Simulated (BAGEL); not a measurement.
# FCI/STO-3G (density fitting with cc-pvqz-jkfit) run of H2O3 (trioxidane)

What is the vertical ionisation energy of H2O3 (trioxidane) at FCI/STO-3G (density fitting with cc-pvqz-jkfit)? 

Program for the calculation: BAGEL 1.2.2.

### 1 Starting point

The species is H2O3 (5 atoms), meant as a singlet with charge 0. SMILES: `OOO`. Geometry: relaxed at PBE0-D4/def2-TZVP. This is a higher conformer, about 11 kJ/mol above the lowest found by a separate search.

Bond lengths: O1–O2 1.403 Å, O2–O3 1.403 Å, O1–H4 0.968 Å, O3–H5 0.968 Å. Angles: O1–O2–O3 108.0°, O2–O1–H4 102.8°, O2–O3–H5 102.8°.

### 2 The energy at FCI/STO-3G (density fitting with cc-pvqz-jkfit)

job.json reads:

```json
{ "bagel" : [

{
  "title" : "molecule",
  "basis" : "sto-3g",
  "df_basis" : "cc-pvqz-jkfit",
  "angstrom" : "true",
  "geometry" : [
    { "atom" : "O", "xyz" : [      -0.968320,      -0.699970,      -0.146130 ] },
    { "atom" : "O", "xyz" : [      -0.133650,      -0.043580,       0.770240 ] },
    { "atom" : "O", "xyz" : [       1.173090,      -0.066850,       0.261080 ] },
    { "atom" : "H", "xyz" : [      -1.310410,       0.028200,      -0.685190 ] },
    { "atom" : "H", "xyz" : [       1.239280,       0.782200,      -0.199990 ] }
  ]
},

{
  "title" : "hf"
},

{
  "title" : "fci",
  "nstate" : 1,
  "ncore" : 3
}

]}
```

The run is started by

```
$ BAGEL_NUM_THREADS=1 BAGEL job.json > job.out
```

Output:

```text
* using 1 threads per process

  ===============================================================
  ===============================================================

  *** Geometry ***

  { "atom" : "O", "xyz" : [     -1.829860,     -1.322752,     -0.276146 ] },
  { "atom" : "O", "xyz" : [     -0.252562,     -0.082354,      1.455543 ] },
  { "atom" : "O", "xyz" : [      2.216819,     -0.126328,      0.493370 ] },
  { "atom" : "H", "xyz" : [     -2.476316,      0.053290,     -1.294821 ] },
  { "atom" : "H", "xyz" : [      2.341900,      1.478144,     -0.377926 ] },

  Number of auxiliary basis functions:      420

  Since a DF basis is specified, we compute 2- and 3-index integrals:
    o Being stored without compression. Storage requirement is 0.001 GB

  Number of basis functions:       17
  Number of electrons      :       26

    * METHOD: MOLECULE                             0.10

  *** RHF ***

  === Nuclear Repulsion ===
    79.8551816604

      * DIIS with orbital gradients will be used.

  === RHF iteration (sto-3g) ===
      0       -222.53982368          0.01938920           0.01
      1       -222.57085615          0.00546255           0.01
      2       -222.57298107          0.00134628           0.01
      3       -222.57318728          0.00020107           0.01
      4       -222.57319319          0.00004318           0.01
      5       -222.57319359          0.00000809           0.01
      6       -222.57319360          0.00000178           0.01
      7       -222.57319360          0.00000041           0.01
      8       -222.57319360          0.00000015           0.01
      9       -222.57319360          0.00000004           0.01
     10       -222.57319360          0.00000001           0.01
    * SCF iteration converged.

    * Permanent dipole moment:
           (    0.140677,    -0.899343,     0.657848) a.u.

    * METHOD: HF                                   0.10

  ---------------------------
        FCI calculation
  ---------------------------

  Performs exactly the same way as Knowles & Handy 1984 CPL

  o alpha-beta strings
      length:          2002
  o size of the space
      determinant space:  1002001
      spin-adapted space: 273273

  o single displacement lists (alpha)
      length:         50050
  o single displacement lists (beta)
      length:         50050

     guess   0:   closed 1111111111....       open ..............

  === FCI iteration ===

      0  0      -222.57319360     5.34e-04      2.57
      1  0      -222.71417387     2.10e-04      2.58
      2  0      -222.72990469     9.46e-05      2.62
      3  0      -222.73246787     4.68e-05      2.73
      4  0      -222.73307412     1.99e-05      2.62
      5  0      -222.73320012     8.75e-06      2.62
      6  0      -222.73322642     4.44e-06      2.69
      7  0      -222.73323111     2.83e-06      2.66
      8  0      -222.73323258     1.27e-06      2.68
      9  0      -222.73323294     6.13e-07      2.64
     10  0      -222.73323304     2.89e-07      2.64
     11  0      -222.73323306     1.75e-07      2.64
     12  0      -222.73323307     7.83e-08      2.62
     13  0      -222.73323307     3.42e-08      2.71
     14  0      -222.73323307     1.60e-08      2.70
     15  0      -222.73323307     7.79e-09      2.62
     16  0      -222.73323307     4.18e-09      2.77
     17  0      -222.73323307     2.03e-09      2.83
     18  0      -222.73323307     1.07e-09      2.77
     19  0      -222.73323307     5.29e-10      2.81
    ** throwing out 1 trial vectors **
     20  0      -222.73323307     2.59e-10      2.77
    ** throwing out 1 trial vectors **
     21  0      -222.73323307     1.27e-10      2.67
    ** throwing out 1 trial vectors **
     22  0 *    -222.73323307     5.45e-11      2.47

     * ci vector, state   0, <S^2> = -0.0000
       2222222222....     0.9488523779

    * METHOD: FCI                                 62.22

  ===============================================================
```

Wall time 63 s (1 thread of Arm Neoverse V2, shared host); peak memory 2 GiB.

### 3 The doublet cation at the same level

input.json reads:

```json
{ "bagel" : [

{
  "title" : "molecule",
  "basis" : "sto-3g",
  "df_basis" : "cc-pvqz-jkfit",
  "angstrom" : true,
  "geometry" : [
    { "atom" : "O", "xyz" : [      -0.968320,      -0.699970,      -0.146130 ] },
    { "atom" : "O", "xyz" : [      -0.133650,      -0.043580,       0.770240 ] },
    { "atom" : "O", "xyz" : [       1.173090,      -0.066850,       0.261080 ] },
    { "atom" : "H", "xyz" : [      -1.310410,       0.028200,      -0.685190 ] },
    { "atom" : "H", "xyz" : [       1.239280,       0.782200,      -0.199990 ] }
  ]
},

{ "title" : "hf", "charge" : 2 },

{ "title" : "fci", "nstate" : 1, "charge" : 1, "ncore" : 3, "nspin" : 1 }

]}
```

The run is started by

```
$ BAGEL_NUM_THREADS=1 BAGEL input.json > input.out
```

Output:

```text
* using 1 threads per process

  ===============================================================
  ===============================================================

  *** Geometry ***

  { "atom" : "O", "xyz" : [     -1.829860,     -1.322752,     -0.276146 ] },
  { "atom" : "O", "xyz" : [     -0.252562,     -0.082354,      1.455543 ] },
  { "atom" : "O", "xyz" : [      2.216819,     -0.126328,      0.493370 ] },
  { "atom" : "H", "xyz" : [     -2.476316,      0.053290,     -1.294821 ] },
  { "atom" : "H", "xyz" : [      2.341900,      1.478144,     -0.377926 ] },

  Number of auxiliary basis functions:      420

  Since a DF basis is specified, we compute 2- and 3-index integrals:
    o Being stored without compression. Storage requirement is 0.001 GB

  Number of basis functions:       17
  Number of electrons      :       26

    * METHOD: MOLECULE                             0.10

  *** RHF ***

  === Nuclear Repulsion ===
    79.8551816604

      * DIIS with orbital gradients will be used.

[... 6 lines left out ...]
    * SCF iteration converged.
[... 1 line left out ...]
    * Permanent dipole moment:
[... 55 lines left out ...]
     32  0      -222.44982771     4.03e-09      6.19
    ** throwing out 1 trial vectors **
     33  0      -222.44982771     4.50e-09      6.14
    ** throwing out 1 trial vectors **
     34  0      -222.44982771     4.70e-09      5.87
    ** throwing out 1 trial vectors **
     35  0      -222.44982771     4.54e-09      6.12
    ** throwing out 1 trial vectors **
     36  0      -222.44982771     3.86e-09      5.90
    ** throwing out 1 trial vectors **
     37  0      -222.44982771     2.98e-09      5.89
    ** throwing out 1 trial vectors **
     38  0      -222.44982771     1.85e-09      5.90
    ** throwing out 1 trial vectors **
     39  0      -222.44982771     1.14e-09      6.55
    ** throwing out 1 trial vectors **
     40  0      -222.44982771     7.29e-10      6.14
    ** throwing out 1 trial vectors **
     41  0      -222.44982771     4.31e-10      6.55
    ** throwing out 1 trial vectors **
     42  0      -222.44982771     2.34e-10      6.51
    ** throwing out 1 trial vectors **
     43  0      -222.44982771     1.40e-10      6.44
    ** throwing out 1 trial vectors **
     44  0 *    -222.44982771     8.51e-11      5.80

     * ci vector, state   0, <S^2> = 0.7500
       222222222a....    -0.8285381058
       2222222a22....     0.3017559134
       2222a22222....     0.1740171451
       2222222b2aa...     0.1384768225
       2222222a2ab...    -0.0970239400
       222222b22a.a..    -0.0756789056
       222a22222a.b..     0.0630858046
       222222a22a.b..     0.0561400542
       22222b222a..a.     0.0513324171

    * METHOD: FCI                                261.87

  ===============================================================
```

Wall time 4.4 min (1 thread of Arm Neoverse V2, shared host); peak memory 3.9 GiB.

### 4 Summary of results

At FCI/STO-3G (density fitting with cc-pvqz-jkfit), 3 core orbitals frozen:

| quantity | value |
| --- | --- |
| singlet H2O3: total energy | -222.73323 Eh |
| doublet cation: total energy | -222.44983 Eh |
| vertical ionisation energy (to the doublet cation) | 7.712 eV |

**Reading.** Removing an electron at fixed nuclei costs 7.71 eV (178 kcal/mol). In a minimal basis such a difference can be off by several eV, whatever the method.
